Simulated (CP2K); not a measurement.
**HF/STO-3G run of HBS (hydrogen boron sulfide)**

What is the energy change on altering one bond length of HBS (hydrogen boron sulfide) at HF/STO-3G? 

Program for the calculation: CP2K 2026.2.

10 further runs of the same task are left out: 8 that didn't finish, 2 set aside as unsound or not needed.

## Step 1: The molecule

The species is HBS (3 atoms), meant as a singlet with charge 0. As SMILES, `B=S`. Geometry: relaxed at PBE0-D4/def2-TZVP.

Bond lengths: B1–S2 1.598 Å, B1–H3 1.175 Å. Angles: S2–B1–H3 180.0°.

## Step 2: The energy at HF/STO-3G

File run.inp:

```
&FORCE_EVAL
    METHOD Quickstep
    &DFT
        BASIS_SET_FILE_NAME ./sto_3g.basis
        POTENTIAL_FILE_NAME POTENTIAL
        &QS
            METHOD GAPW
            EPS_DEFAULT 1.0E-10
        &END
        &MGRID
            CUTOFF 280
            REL_CUTOFF 50
            NGRIDS 4
        &END
        &POISSON
            PERIODIC NONE
            POISSON_SOLVER MULTIPOLE
        &END
        &SCF
            SCF_GUESS ATOMIC
            EPS_SCF 1.0E-07
            MAX_SCF 80
            ADDED_MOS 10
            &DIAGONALIZATION
                ALGORITHM STANDARD
            &END
            &MIXING
                METHOD DIRECT_P_MIXING
                ALPHA 0.4
            &END
        &END
        &XC
            &XC_FUNCTIONAL NONE
            &END
            &HF
                FRACTION 1
                &SCREENING
                    EPS_SCHWARZ 1.0E-10
                &END
                &MEMORY
                    MAX_MEMORY 1050
                &END
            &END
        &END
        &PRINT
            &MOMENTS
                PERIODIC F
                REFERENCE COM
                MAX_MOMENT 1
            &END
            &MO ON
                ENERGIES T
                OCCUPATION_NUMBERS T
                NDIGITS 6
                &EACH
                    QS_SCF 0
                &END
                ADD_LAST NUMERIC
            &END
            &LOWDIN ON
            &END
            &HIRSHFELD OFF
            &END
        &END
    &END
    &SUBSYS
        &CELL
            ABC 7.8 7.3 9.7
            PERIODIC NONE
        &END
        &COORD
            B     -0.038660    -0.014560     0.134750
            S      0.399170     0.147640    -1.393290
            H     -0.360510    -0.133080     1.258530
        &END
        &TOPOLOGY
            &CENTER_COORDINATES
            &END
        &END
        &KIND B
            BASIS_SET STO-3G
            POTENTIAL ALL
            LEBEDEV_GRID 194
            RADIAL_GRID 100
        &END
        &KIND S
            BASIS_SET STO-3G
            POTENTIAL ALL
            LEBEDEV_GRID 194
            RADIAL_GRID 100
        &END
        &KIND H
            BASIS_SET STO-3G
            POTENTIAL ALL
            LEBEDEV_GRID 194
            RADIAL_GRID 100
        &END
    &END
&END

&GLOBAL
    PROJECT_NAME run
    RUN_TYPE ENERGY
    PRINT_LEVEL MEDIUM
&END
```

Command:

```sh
$ OMP_NUM_THREADS=1 cp2k.psmp -i run.inp > run.out 2>&1
```

The program printed:

```text
CP2K| version string:                                       CP2K version 2026.2
[...]
 GLOBAL| Method name                                                        CP2K
[...]
 GLOBAL| Run type                                                         ENERGY
[...]
 *** WARNING in qs_environment.F:2210 :: More added MOs requested than     ***
 *** available. The full set of unoccupied MOs will be used. Use           ***
 *** 'ADDED_MOS -1' to always use all available MOs and to get rid of this ***
[...]
 DFT| Spin restricted Kohn-Sham (RKS) calculation                            RKS
 DFT| Multiplicity                                                             1
[...]
 DFT| Charge                                                                   0
[...]
 QS| Method:                                                                GAPW
[...]
 QS| Density cutoff [a.u.]:                                                140.0
[...]
 QS| Relative density cutoff [a.u.]:                                        25.0
[...]
                             - Atoms:                                          3
[...]
                             - Spherical basis functions:                     15
[...]
 Number of electrons:                                                         22
[...]
     1 P_Mix/Diag. 0.40E+00    0.4     1.26526495      -417.8413070069 -4.18E+02
[...]
    16 DIIS/Diag.  0.38E-07    0.1     0.00000003      -418.1211034468 -1.71E-13
  *** SCF run converged in    16 steps ***
[...]
  Overlap energy of the core charge distribution:               0.00002279132078
  Self energy of the core charge distribution:               -189.60630389651635
  Core Hamiltonian energy:                                   -228.16943011577112
  Hartree energy:                                              48.20964509756553
  Exchange-correlation energy:                                  0.00000000000000
  Hartree-Fock Exchange energy:                               -29.47499281542417
[...]
                     Mulliken Population Analysis
 #  Atom  Element  Kind  Atomic population                           Net charge
       1     B        1          4.971251                              0.028749
       2     S        2         15.996950                              0.003050
       3     H        3          1.031799                             -0.031799
 # Total charge                             22.000000                  0.000000
[...]
  Dipole moment [Debye]
    X= -0.2788201E+00 Y= -0.1037720E+00 Z=  0.9693441E+00  Total=      1.0139710
 ENERGY| Total FORCE_EVAL ( QS ) energy [hartree]           -418.121103446832819
[...]
```

It took 2.7 s on 1 thread of Arm Neoverse V1, shared host; peak memory 0.34 GiB.

## Step 3: The distorted shape at the same level

File mol.inp:

```
&GLOBAL
 PROJECT_NAME mol
 RUN_TYPE ENERGY
 PRINT_LEVEL MEDIUM
&END GLOBAL

&FORCE_EVAL
 METHOD Quickstep
 &DFT
  BASIS_SET_FILE_NAME ./sto_3g.basis
  POTENTIAL_FILE_NAME POTENTIAL
  CHARGE 0
  MULTIPLICITY 1
  &QS
   METHOD GAPW
   EPS_DEFAULT 1.0E-10
  &END QS
  &MGRID
   CUTOFF 280
   REL_CUTOFF 50
   NGRIDS 4
  &END MGRID
  &POISSON
   PERIODIC NONE
   POISSON_SOLVER MULTIPOLE
  &END POISSON
  &SCF
   SCF_GUESS ATOMIC
   EPS_SCF 1.0E-07
   MAX_SCF 150
   ADDED_MOS 3
   &DIAGONALIZATION
    ALGORITHM STANDARD
   &END DIAGONALIZATION
   &MIXING
    METHOD DIRECT_P_MIXING
    ALPHA 0.4
   &END MIXING
  &END SCF
  &XC
   &XC_FUNCTIONAL NONE
   &END XC_FUNCTIONAL
   &HF
    FRACTION 1
    &SCREENING
     EPS_SCHWARZ 1.0E-10
     SCREEN_ON_INITIAL_P F
    &END SCREENING
    &INTERACTION_POTENTIAL
     POTENTIAL_TYPE COULOMB
    &END INTERACTION_POTENTIAL
    &MEMORY
     MAX_MEMORY 1050
    &END MEMORY
   &END HF
  &END XC
  &PRINT
   &MOMENTS
    PERIODIC F
    REFERENCE COM
    MAX_MOMENT 1
   &END MOMENTS
   &MO ON
    ENERGIES T
    OCCUPATION_NUMBERS T
    NDIGITS 6
    &EACH
     QS_SCF 0
    &END EACH
    ADD_LAST NUMERIC
   &END MO
   &LOWDIN ON
   &END LOWDIN
   &HIRSHFELD OFF
   &END HIRSHFELD
  &END PRINT
 &END DFT
 &SUBSYS
  &CELL
   ABC [angstrom] 7.8 7.3 9.8
   PERIODIC NONE
  &END CELL
  &COORD
   UNIT bohr
   B      0.0181754     0.0060811    -0.0639105
   S      0.8455542     0.3125947    -2.9514876
   H     -0.6812652    -0.2514848     2.3782770
  &END COORD
  &TOPOLOGY
   &CENTER_COORDINATES
   &END CENTER_COORDINATES
  &END TOPOLOGY
  &KIND B
   BASIS_SET STO-3G
   POTENTIAL ALL
   LEBEDEV_GRID 194
   RADIAL_GRID 100
  &END KIND
  &KIND S
   BASIS_SET STO-3G
   POTENTIAL ALL
   LEBEDEV_GRID 194
   RADIAL_GRID 100
  &END KIND
  &KIND H
   BASIS_SET STO-3G
   POTENTIAL ALL
   LEBEDEV_GRID 194
   RADIAL_GRID 100
  &END KIND
 &END SUBSYS
&END FORCE_EVAL
```

Command:

```sh
$ OMP_NUM_THREADS=1 cp2k.psmp -i mol.inp -o mol.out
```

The program printed:

```text
CP2K| version string:                                       CP2K version 2026.2
[...]
 GLOBAL| Method name                                                        CP2K
[...]
 GLOBAL| Run type                                                         ENERGY
[...]
 DFT| Spin restricted Kohn-Sham (RKS) calculation                            RKS
 DFT| Multiplicity                                                             1
[...]
 DFT| Charge                                                                   0
[...]
 QS| Method:                                                                GAPW
[...]
 QS| Density cutoff [a.u.]:                                                140.0
[...]
 QS| Relative density cutoff [a.u.]:                                        25.0
[...]
                             - Atoms:                                          3
[...]
                             - Spherical basis functions:                     15
[...]
 Number of electrons:                                                         22
[...]
     1 P_Mix/Diag. 0.40E+00    0.4     1.18740454      -417.7592389404 -4.18E+02
[...]
    16 DIIS/Diag.  0.40E-07    0.1     0.00000002      -418.0995722406 -2.27E-13
  *** SCF run converged in    16 steps ***
[...]
  Overlap energy of the core charge distribution:               0.00001538449147
  Self energy of the core charge distribution:               -189.60630389651635
  Core Hamiltonian energy:                                   -228.21824458740582
  Hartree energy:                                              48.25367485767006
  Exchange-correlation energy:                                  0.00000000000000
  Hartree-Fock Exchange energy:                               -29.44092696718885
[...]
                     Mulliken Population Analysis
 #  Atom  Element  Kind  Atomic population                           Net charge
       1     B        1          4.966751                              0.033249
       2     S        2         16.003132                             -0.003132
       3     H        3          1.030117                             -0.030117
 # Total charge                             22.000000                 -0.000000
[...]
  Dipole moment [Debye]
    X= -0.2945787E+00 Y= -0.1095979E+00 Z=  0.1024144E+01  Total=      1.0712888
 ENERGY| Total FORCE_EVAL ( QS ) energy [hartree]           -418.099572240607188
[...]
```

Run time: 2.7 s. Hardware: 1 thread of Arm Neoverse V1, shared host; peak memory 0.34 GiB.

## Step 4: Results

At HF/STO-3G:

| quantity | value |
| --- | --- |
| first shape: total energy | -418.12110 Eh |
| first shape: dipole moment | 1.01 D |
| first shape: HOMO energy | -7.89 eV |
| first shape: LUMO energy | 7.83 eV |
| first shape: HOMO–LUMO gap | 15.72 eV |
| distorted shape: total energy | -418.09957 Eh |
| distorted shape: dipole moment | 1.07 D |
| distorted shape: HOMO energy | -7.88 eV |
| distorted shape: LUMO energy | 7.91 eV |
| distorted shape: HOMO–LUMO gap | 15.78 eV |
| energy change with the B1–H3 bond stretched from 1.175 to 1.351 Å | 0.586 eV |

What this shows: With the B1–H3 bond stretched from 1.175 to 1.351 Å the energy rises by 0.59 eV (56.5 kJ/mol). The first shape isn't relaxed at this level, so the change isn't measured from a minimum. The minimal basis adds a large error of its own.
